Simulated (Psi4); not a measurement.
# C2F4 (tetrafluoroethylene): BHLYP/6-31G(d) (spherical functions)

What is the vertical ionisation energy of C2F4 (tetrafluoroethylene) at BHLYP/6-31G* (spherical functions)? 

Program for the calculation: Psi4 1.11.

### Step 1. The system as given

C2F4: 6 atoms, total charge 0, spin state singlet. As SMILES, `FC(F)=C(F)F`. Geometry: relaxed at PBE0-D4/def2-TZVP.

Bond lengths: F1–C2 1.310 Å, C2–F3 1.310 Å, C2–C4 1.320 Å, C4–F5 1.310 Å, C4–F6 1.310 Å. Angles: F1–C2–F3 113.3°, F1–C2–C4 123.4°, F3–C2–C4 123.4°, C2–C4–F5 123.4°, C2–C4–F6 123.4°, F5–C4–F6 113.3°.

### Step 2. Energy and gradient at BHLYP/6-31G(d) (spherical functions)

The input, calc.in:

```
memory 1600 MB

molecule geom {
  0 1
  F      1.169200    -1.134500    -0.708000
  C      0.202500    -0.640200     0.025700
  F     -0.337500    -1.520600     0.832300
  C     -0.188400     0.618800    -0.041100
  F      0.351500     1.499300    -0.847600
  F     -1.155200     1.113100     0.692600
  units angstrom
  symmetry c1
  no_reorient
  no_com
}

set basis 6-31G*
set reference rks
set puream true
set e_convergence 1e-09
set d_convergence 1e-08
set scf_type pk
set dft_radial_points 99
set dft_spherical_points 590

result, w = gradient("bhhlyp", return_wfn=True)
oeprop(w, "LOWDIN_CHARGES", "DIPOLE", "MAYER_INDICES", title="BHHLYP")
```

Launch:

```console
psi4 -i calc.in -o calc.out -n 1
```

calc.out:

```text
[...]
  Running in c1 symmetry.
[...]
  Nuclear repulsion =  245.555220689731556
[...]
  Multiplicity = 1
[...]
  Nalpha       = 24
  Nbeta        = 24
[...]
    Number of basis functions: 84
[...]
   @RKS iter   1:  -475.26123151778359   -2.20779e-01   4.66396e-03 ADIIS/DIIS
[...]
   @RKS iter  10:  -475.31001821808997   -1.25056e-12   1.66542e-09 DIIS
[...]
    Orbital Energies [Eh]
    ---------------------
    Doubly Occupied:
       1A    -25.371655     2A    -25.371604     3A    -25.371591
       4A    -25.371569     5A    -10.786576     6A    -10.785401
       7A     -1.475721     8A     -1.460548     9A     -1.414703
      10A     -1.403802    11A     -0.924350    12A     -0.764434
      13A     -0.717561    14A     -0.704744    15A     -0.657026
      16A     -0.656336    17A     -0.612274    18A     -0.585066
      19A     -0.560567    20A     -0.555008    21A     -0.546812
      22A     -0.536372    23A     -0.528456    24A     -0.313224
[...]
  @RKS Final Energy:  -475.31001821808997
   => Energetics <=
    Nuclear Repulsion Energy =            245.5552206897315557
    One-Electron Energy =               -1147.1647192315915618
    Two-Electron Energy =                 453.5635116593089720
    DFT Exchange-Correlation Energy =     -27.2640313355389274
    Empirical Dispersion Energy =           0.0000000000000000
    VV10 Nonlocal Energy =                  0.0000000000000000
    Total Energy =                       -475.3100182180899651
[...]
  -Total Gradient:
     Atom            X                  Y                   Z
    ------   -----------------  -----------------  -----------------
       1        0.001435381882    -0.001661930519    -0.000775686627
       2        0.002903763966    -0.009257105129     0.000473151731
       3       -0.000290809372    -0.002136849103     0.001004137246
       4       -0.002834362759     0.009227068884    -0.000524143120
       5        0.000267855845     0.002131137311    -0.000978463669
       6       -0.001481800018     0.001697687070     0.000800977128
[...]
 Multipole Moments:
 ------------------------------------------------------------------------------------
     Multipole            Electronic (a.u.)      Nuclear  (a.u.)        Total (a.u.)
 ------------------------------------------------------------------------------------
 L = 1.  Multiply by 2.5417464519 to convert [e a0] to [Debye]
 Dipole X            :         -0.6359079            0.6360818            0.0001739
 Dipole Y            :          0.9687774           -0.9688626           -0.0000852
 Dipole Z            :          0.6966178           -0.6967420           -0.0001243
 Magnitude           :                                                    0.0002301
[...]
```

Wall time 9.9 s (1 thread of Intel Xeon 6975P-C (Granite Rapids), shared host); peak memory 0.98 GiB.

### Step 3. The doublet cation, same level

The input, calc.in:

```
memory 1600 mb

molecule {
  1 2
  F
  C 1 1.310403
  F 2 1.310461 1 113.27803
  C 2 1.31998 1 123.36136 3 -179.99481
  F 4 1.310425 2 123.36791 1 -0.00722
  F 4 1.310477 5 113.2713 2 179.99658
  symmetry c1
}

set basis 6-31G*
set reference uks
set puream true
set e_convergence 1e-09
set d_convergence 1e-08
set scf_type pk
set dft_radial_points 99
set dft_spherical_points 590
set maxiter 100

E = gradient('bhhlyp')
```

Launch:

```console
psi4 -n 1 calc.in calc.out
```

calc.out, shortened:

```text
[...]
  Running in c1 symmetry.
[...]
  Nuclear repulsion =  245.555227630409746
[...]
  Multiplicity = 2
[...]
  Nalpha       = 24
  Nbeta        = 23
[...]
    Number of basis functions: 84
[...]
   @UKS iter   1:  -474.84925861350956    1.91195e-01   5.66683e-03 DIIS/ADIIS
[...]
   @UKS iter  13:  -474.93749191948962   -9.09495e-13   3.74091e-09 DIIS
[...]
   @S^2 Observed:                7.522980199E-01
[...]
  @UKS Final Energy:  -474.93749191948962
   => Energetics <=
    Nuclear Repulsion Energy =            245.5552276304097461
    One-Electron Energy =               -1132.7570472052634614
    Two-Electron Energy =                 439.2694696267094514
    DFT Exchange-Correlation Energy =     -27.0051419713453491
    Empirical Dispersion Energy =           0.0000000000000000
    VV10 Nonlocal Energy =                  0.0000000000000000
    Total Energy =                       -474.9374919194896165
[...]
 Multipole Moments:
 ------------------------------------------------------------------------------------
     Multipole            Electronic (a.u.)      Nuclear  (a.u.)        Total (a.u.)
 ------------------------------------------------------------------------------------
 L = 1.  Multiply by 2.5417464519 to convert [e a0] to [Debye]
 Dipole X            :          0.0000075            0.0000084            0.0000159
 Dipole Y            :          0.0000036           -0.0000045           -0.0000009
 Dipole Z            :         -0.0002004           -0.0000547           -0.0002551
 Magnitude           :                                                    0.0002556
[...]
  -Total Gradient:
     Atom            X                  Y                   Z
    ------   -----------------  -----------------  -----------------
       1       -0.000002756305    -0.011021502289    -0.060062065536
       2        0.000001136365     0.142168315900     0.093570269234
       3       -0.000001392193    -0.059571419758     0.013628033327
       4        0.000002999175    -0.142166504992    -0.093657874954
       5        0.000002603076     0.059556205369    -0.013593079161
       6       -0.000002587849     0.011034928505     0.060114682826
[...]
```

Run time: 15 s. Hardware: 1 thread of Intel Xeon 6975P-C (Granite Rapids), shared host; peak memory 0.98 GiB.

### Step 4. Outcome

Level: BHLYP/6-31G* (spherical functions).

| quantity | value |
| --- | --- |
| singlet C2F4: total energy | -475.31002 Eh |
| singlet C2F4: dipole moment | 0.00 D |
| singlet C2F4: HOMO energy | -8.52 eV |
| singlet C2F4: LUMO energy | 2.39 eV |
| singlet C2F4: HOMO–LUMO gap | 10.91 eV |
| singlet C2F4: largest force on an atom | 0.499 eV/Å |
| doublet cation: total energy | -474.93749 Eh |
| doublet cation: HOMO energy (highest over α and β) | -17.86 eV |
| doublet cation: LUMO energy (lowest over α and β) | -11.75 eV |
| doublet cation: ⟨S²⟩ | 0.752 |
| doublet cation: largest force on an atom | 8.754 eV/Å |
| vertical ionisation energy (to the doublet cation) | 10.137 eV |

The vertical ionisation energy comes to 10.14 eV (234 kcal/mol). The largest force (singlet C2F4) is 0.50 eV/Å: the shape isn't a stationary point for this species at this level. −ε(HOMO) before ionisation, 8.52 eV, is 1.61 eV below this ionisation energy.
